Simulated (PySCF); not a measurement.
Choosing a molecule for a target property.

All species are isolated and taken at one optimised geometry, non-relativistic unless stated. Electronic properties by PySCF.

Dipoles, sizes and rotational constants follow the conformer. The torsions of the flexible species, by atom-mapped SMILES:
- `[CH3:1][C:2]#[C:3]/[CH:4]=[C:5](\[CH:6]=[O:7])[O:8][CH3:9]`: C4–C5–C6–O7 180°, C4–C5–O8–C9 180°
- `[CH2:1]=[CH:2][C@H:3]([C:4]#[C:5][CH3:6])[C:7](=[O:8])[OH:9]`: C1–C2–C3–C4 -115°, C2–C3–C7–O8 38°, H–O9–C7–C3 -177°
- `[CH3:1]/[C:2](=[CH:3]\[Cl:4])[C:5]([F:6])=[C:7]=[O:8]`: C1–C2–C5–F6 180°

The conformers of `C#C[C@H]1CCC(=O)OC1` aren't listed.

Question: Wanted: smallest rotational constant below 0.85 GHz (GFN2-xTB) and HOMO–LUMO gap below 7.8 eV (wB97X-D/def2-SVPD), at GFN2-xTB geometries. Which candidate meets both?
A. `C=C[C@H](C#CC)C(=O)O`
B. `N#C/C=C\C#N`
C. `Cc1cccc(C#[O+])c1`
D. `CC#C/C=C(\C=O)OC`
E. `C1(F)(C#N)C=COC=C1`
F. `Cc1cc(=O)cc(C)o1`

Answer: D. Computed values:
```csv
species,smallest rotational constant,HOMO–LUMO gap
CC#C/C=C(\C=O)OC,0.635 GHz,7.63 eV
C=C[C@H](C#CC)C(=O)O,0.823 GHz,10.97 eV
Cc1cccc(C#[O+])c1,0.875 GHz,8.02 eV
Cc1cc(=O)cc(C)o1,0.949 GHz,9.60 eV
C1(F)(C#N)C=COC=C1,1.300 GHz,10.43 eV
N#C/C=C\C#N,2.003 GHz,9.31 eV
```

Question: Wanted: lowest triplet excitation (Tamm–Dancoff) between 2.6 eV and 4 eV (TDA wB97X-D/def2-SVPD) and lowest singlet excitation above 4.2 eV (TDDFT wB97X-D/def2-SVPD), at GFN2-xTB geometries. Which candidate meets both?
A. `CC#C/C=C(\C=O)OC`
B. `C1C(OC[C@H](C1)C#C)=O`
C. `N#CC1(F)C=COC=C1`
D. `C/C(=C\Cl)C(F)=C=O`
E. `Cc1cccc(C#[O+])c1`
F. `Cc1cc(=O)cc(C)o1`

Answer: F. Computed values:
```csv
species,lowest triplet excitation (Tamm–Dancoff),lowest singlet excitation
C/C(=C\Cl)C(F)=C=O,2.01 eV,2.39 eV
CC#C/C=C(\C=O)OC,2.25 eV,3.48 eV
Cc1cccc(C#[O+])c1,2.85 eV,4.05 eV
Cc1cc(=O)cc(C)o1,3.86 eV,4.27 eV
N#CC1(F)C=COC=C1,4.38 eV,5.89 eV
C1C(OC[C@H](C1)C#C)=O,5.18 eV,5.65 eV
```

Question: Wanted: dipole moment above 3 D (wB97X-D/def2-SVPD) and HOMO energy above -9 eV (wB97X-D/def2-SVPD), at GFN2-xTB geometries. Which candidate meets both?
A. `N#CC1(F)C=COC=C1`
B. `Cc1cc(=O)cc(C)o1`
C. `N#C/C=C\C#N`
D. `CC#C/C=C(\C=O)OC`
E. `Cl/C=C(\C)C(F)=C=O`
F. `C=C[C@H](C#CC)C(=O)O`

Answer: B. Computed values:
```csv
species,dipole moment,HOMO energy
Cl/C=C(\C)C(F)=C=O,0.95 D,-8.26 eV
C=C[C@H](C#CC)C(=O)O,1.76 D,-9.32 eV
CC#C/C=C(\C=O)OC,2.24 D,-8.14 eV
N#CC1(F)C=COC=C1,4.04 D,-9.67 eV
Cc1cc(=O)cc(C)o1,5.22 D,-8.87 eV
N#C/C=C\C#N,5.50 D,-10.71 eV
```

Question: Wanted: electronic spatial extent ⟨r²⟩ about the centre of nuclear charge between 1440 bohr² and 1600 bohr² (wB97X-D/def2-SVPD) and static isotropic polarisability above 78 au (wB97X-D/def2-SVPD), at GFN2-xTB geometries. Which candidate meets both?
A. `N#C/C=C\C#N`
B. `C/C(=C\Cl)C(F)=C=O`
C. `C([C@H](C(O)=O)C=C)#CC`
D. `CC#C/C=C(\C=O)OC`
E. `N#CC1(F)C=COC=C1`

Answer: C. Computed values:
```csv
species,electronic spatial extent ⟨r²⟩ about the centre of nuclear charge,static isotropic polarisability
N#C/C=C\C#N,551 bohr²,56.3 au
N#CC1(F)C=COC=C1,1007 bohr²,73.4 au
C/C(=C\Cl)C(F)=C=O,1408 bohr²,81.6 au
C([C@H](C(O)=O)C=C)#CC,1466 bohr²,90.4 au
CC#C/C=C(\C=O)OC,1739 bohr²,103.4 au
```

Time and hardware: 8 timed runs behind this (TDDFT wB97X-D/def2-SVPD; inputs of 8 to 17 atoms) took 15 s to 4.2 min of wall time each (median 55 s), on one thread of various Arm Neoverse and Intel Xeon processors (where recorded). Some hosts were shared, so the times are rough.
